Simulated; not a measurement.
Basis-set extrapolation for C$_{3}$H$_{6}$FNO, SMILES `NC(C=O)CF` (PBE0-D4/def2-TZVP geometry, frozen core). Multiplicity 1, RHF reference.

```json
{"": "HF", "def2-TZVPP": "-345.973231", "def2-QZVPP": "-345.988806"}
{"": "MP2 correlation", "def2-TZVPP": "-1.184440", "def2-QZVPP": "-1.274356"}
{"": "CCSD(T) correlation", "def2-TZVPP": "-1.261800", "def2-QZVPP": "not run"}
```

Energies in hartree. Use E(X) = E(∞) + A·exp(−7.88·√X) for Hartree–Fock and E(X) = E(∞) + B·X^(−2.97) for correlation, with X = 3 and 4, and add CCSD(T) minus MP2 of the smaller set to the MP2 limit.

Task: What is the CCSD(T) energy at the basis-set limit?

Result: HF limit: -345.988806 + (-0.015575) × 0.13774 = -345.99095. MP2 limit: -1.274356 + (-0.089916) × 0.74074 = -1.34096. Higher-order term: -1.261800 − (-1.184440) = -0.07736. Total: -347.40927 hartree, 457.5 kJ/mol below CCSD(T)/def2-TZVPP.

Wall times of runs on this molecule (12 atoms): PBE0-D4/def2-TZVPP single point, 3.2 s; MP2/def2-QZVPP single point, 40 s; PBE0-D4/def2-TZVP relaxation, 44 s; CCSD(T)/def2-TZVPP single point, 5.7 min. They ran on 4 threads (processor not recorded). The program was a development build.
